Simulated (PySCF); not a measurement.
Order these species by their calculated properties.

Species are written as SMILES; each is one conformer at its optimised geometry, gas phase, non-relativistic unless stated. Electronic properties by PySCF.

Dipoles, sizes and rotational constants follow the conformer. The torsions of the flexible species, by atom-mapped SMILES:
- `[CH3:1][C:2]([NH2:3])=[O:4]`: H–N3–C2–C1 180°, H–N3–C2–C1 0°
- `[CH3:1][CH2:2][CH2:3][NH:4][CH3:5]`: C1–C2–C3–N4 -177°, C2–C3–N4–C5 180°
- `[CH3:1][O:2][c:3]1[cH:4][cH:5][s:6][cH:7]1`: C1–O2–C3–C4 1°
- `[CH2:1]=[C:2]=[CH:3][O:4][CH3:5]`: C2–C3–O4–C5 -161°
- `[NH2:1][c:2]1[cH:3][cH:4][cH:5][n:6][cH:7]1`: H–N1–C2–C3 162°, H–N1–C2–C3 23°
- `[CH3:1][CH2:2][c:3]1[cH:4][cH:5][cH:6][cH:7][n:8]1`: C1–C2–C3–C4 -99°
- `[CH3:1][CH:2]([CH3:3])[CH2:4][OH:5]`: C1–C2–C4–O5 60°, H–O5–C4–C2 -174°
- `[CH3:1][O:2][c:3]1[cH:4][cH:5][cH:6][s:7]1`: C1–O2–C3–C4 2°

(1) Rank by dipole moment, lowest first (PBE0/pcSseg-1 at PBE0-D3(BJ)/def2-SVP geometries).
A. `FC1(F)C[C@H]1Cl`
B. `c1ccsc1`
C. `CC(N)=O`
D. `COc1ccsc1`
E. `CCCNC`
F. `C(=COC)=C`

(2) Rank by HOMO–LUMO gap, highest first (PBE0/pcSseg-1 at PBE0-D3(BJ)/def2-SVP geometries).
A. `c1ncc(N)cc1`
B. `C=C=COC`
C. `CCc1ccccn1`
D. `COc1ccsc1`
E. `CC(C)CO`
F. `CC(N)=O`
G. `FC1(F)C[C@H]1Cl`

(3) Give the two extremes of that set in kcal/mol.

(4) Rank by HOMO energy, lowest first (PBE0/pcSseg-1 at PBE0-D3(BJ)/def2-SVP geometries).
A. `c1cccs1`
B. `FC1(F)C[C@H]1Cl`
C. `CCc1ccccn1`
D. `CC(C)CO`
E. `COc1ccsc1`
F. `C=C=COC`

(5) By how much do the two ends of that ranking differ?

(6) Rank by smallest rotational constant, lowest first (PBE0-D3(BJ)/def2-SVP).
A. `COc1cccs1`
B. `COc1ccsc1`
C. `C=C=COC`
D. `c1ccccc1`
E. `c1ccsc1`

Results:

(1) B (0.49 D), E (0.88 D), F (1.57 D), D (1.92 D), A (2.13 D), C (3.88 D).

(2) E (9.15 eV), G (8.57 eV), F (8.21 eV), C (6.58 eV), B (6.39 eV), D (5.82 eV), A (5.68 eV).

(3) `Nc1cccnc1`: 131 kcal/mol; `CC(C)CO`: 211 kcal/mol.

(4) B (-8.24 eV), D (-7.72 eV), C (-7.31 eV), A (-6.94 eV), F (-6.42 eV), E (-6.18 eV).

(5) By 2.06 eV, between `COc1ccsc1` and `FC1(F)C[C@H]1Cl`.

(6) B (1.219 GHz), A (1.330 GHz), C (2.230 GHz), D (2.847 GHz), E (3.234 GHz).

Wall time of the runs: PBE0/pcSseg-1 NMR shielding (9 runs, 9 to 17 atoms), 3.9 to 20 s each; PBE0-D3(BJ)/def2-SVP geometry optimisation (5 runs, 9 to 13 atoms), 13 to 46 s each. They ran on one thread of Intel Xeon at 2.3 GHz (where recorded). The times give a sense of scale, and aren't a controlled comparison. Some hosts were shared with other jobs.
